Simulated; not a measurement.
## A relaxation, step by step

CH₄FNO (SMILES F.NC=O), singlet, PBE0-D4/def2-TZVP. Settings:

```yaml
hamiltonian: {xc: pbe0, dispersion: d4}
relax: {f_tol: 0.005, max_steps: 200}
```

Start (the SMILES describes the start alone):

| atom | x (Å) | y (Å) | z (Å) |
| --- | --- | --- | --- |
| F1 | -0.3123 | 0.3754 | -2.6672 |
| H2 | 0.3535 | 0.0800 | -2.0348 |
| N3 | -0.0205 | -0.1405 | 1.4769 |
| C4 | 0.0009 | -0.0130 | 0.1327 |
| O5 | 0.9748 | -0.2823 | -0.5768 |
| H6 | 0.8100 | -0.4813 | 1.9660 |
| H7 | -0.8519 | 0.0966 | 2.0165 |
| H8 | -0.9546 | 0.3651 | -0.3133 |

```csv
step,energy less the last (meV),largest force component (eV/Å)
1,61.1,0.975
2,13.9,0.409
3,3.4,0.140
4,2.5,0.233
5,0.2,0.037
6,0.0,0.019
7,0.0,0.009
8,0.0,0.003
```

Step 4, positions (Å) and forces (eV/Å):

| atom | x | y | z | Fx | Fy | Fz |
| --- | --- | --- | --- | --- | --- | --- |
| F1 | -0.148 | 0.334 | -2.842 | 0.021 | -0.004 | 0.003 |
| H2 | 0.350 | 0.086 | -2.069 | -0.019 | 0.003 | -0.015 |
| N3 | -0.008 | -0.150 | 1.501 | -0.024 | -0.049 | 0.009 |
| C4 | -0.069 | -0.005 | 0.175 | 0.103 | 0.233 | -0.013 |
| O5 | 0.858 | -0.240 | -0.581 | -0.032 | -0.081 | 0.003 |
| H6 | 0.841 | -0.482 | 1.927 | 0.015 | -0.017 | 0.001 |
| H7 | -0.797 | 0.068 | 2.081 | -0.013 | -0.002 | 0.015 |
| H8 | -1.029 | 0.389 | -0.192 | -0.050 | -0.082 | -0.004 |

Step 5, positions (Å) and forces (eV/Å):

```
atom       x       y       z      Fx      Fy      Fz
  F1  -0.126   0.330  -2.862  -0.012   0.007  -0.031
  H2   0.350   0.085  -2.076   0.011  -0.006   0.018
  N3  -0.005  -0.149   1.506  -0.008  -0.001   0.011
  C4  -0.074   0.007   0.180   0.024   0.008  -0.037
  O5   0.845  -0.237  -0.584  -0.023   0.000   0.032
  H6   0.845  -0.488   1.924  -0.001   0.001  -0.006
  H7  -0.791   0.067   2.093   0.005  -0.003   0.003
  H8  -1.044   0.384  -0.180   0.003  -0.007   0.009
```

Step 7, positions (Å) and forces (eV/Å):

```csv
atom,x,y,z,Fx,Fy,Fz
F1,-0.108,0.326,-2.882,0.003,-0.002,0.006
H2,0.351,0.086,-2.084,-0.004,0.002,-0.009
N3,-0.004,-0.149,1.510,-0.004,0.002,0.002
C4,-0.081,0.010,0.185,0.001,-0.002,-0.005
O5,0.832,-0.233,-0.585,0.000,0.000,0.005
H6,0.850,-0.490,1.920,0.000,0.000,-0.002
H7,-0.785,0.064,2.103,0.003,-0.001,0.001
H8,-1.055,0.386,-0.167,0.001,0.001,0.001
```

Last step (8):

F1  (-0.107, 0.326, -2.883)
H2  (0.351, 0.086, -2.084)
N3  (-0.005, -0.149, 1.510)
C4  (-0.082, 0.010, 0.185)
O5  (0.832, -0.233, -0.584)
H6  (0.850, -0.490, 1.920)
H7  (-0.785, 0.064, 2.104)
H8  (-1.055, 0.386, -0.167)
(Å)

The run took about 13 s on 4 CPU threads of an Arm Neoverse V1 (shared host).
